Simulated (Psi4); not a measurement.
C2H5O2, charge +1, singlet, at the geometry of the source list. Base run: HF/STO-3G (Psi4 1.11).

Input for Psi4:
```
memory 2 GB

molecule {
1 1
C    -0.07943100    0.61048000   -0.06917100
O     0.08695300    1.81600400   -0.06917100
O    -1.31588000    0.04088400   -0.06917100
H    -1.94707700    0.78950200   -0.06917100
C     0.99434500   -0.43682800   -0.06917100
H     1.96875800    0.04778500   -0.06917100
H     0.88923000   -1.07243300    0.81257600
H     0.88923000   -1.07243300   -0.95091800
H    -1.48613000   -0.72296300    0.55336600
}

set {
  basis sto-3g
  stability_analysis check
  scf_type pk
}

energy('scf')
print_variables()
```

The bond that is stretched is that between atoms 6 and 5. A test that says stable can miss a lower solution.

Each row names what was changed in the base input (with any setting that the change needs).

```csv
change,ΔE vs base (kcal/mol),<S^2>,outcome
base,0.000,0.000,converged
stability_analysis = follow; reference = uhf,-2.47,0.265,converged
bond × 1.25,27.66,0.000,converged
stability_analysis = follow; reference = uhf; bond × 1.25,25.19,0.265,converged
bond × 1.5,78.0,0.000,converged
stability_analysis = follow; reference = uhf; bond × 1.5,74.3,0.453,converged
bond × 1.8,139.1,0.000,converged
stability_analysis = follow; reference = uhf; bond × 1.8,-,-,not converged
bond × 2.2,203.7,0.000,converged
stability_analysis = follow; reference = uhf; bond × 2.2,-,-,not converged
bond × 3.0,270.7,0.000,converged
stability_analysis = follow; reference = uhf; bond × 3.0,-,-,not converged
```

Psi4 reported an instability in these rows: stability_analysis = follow; reference = uhf; stability_analysis = follow; reference = uhf; bond × 1.25; stability_analysis = follow; reference = uhf; bond × 1.5; stability_analysis = follow; reference = uhf; bond × 1.8; stability_analysis = follow; reference = uhf; bond × 2.2; stability_analysis = follow; reference = uhf; bond × 3.0 (restricted rows aren't judged here).

Where a bond breaks into two radicals, a solution with restricted orbitals usually stops being the lowest and lies too high; an unrestricted one lies lower at the price of spin contamination, which <S^2> shows.
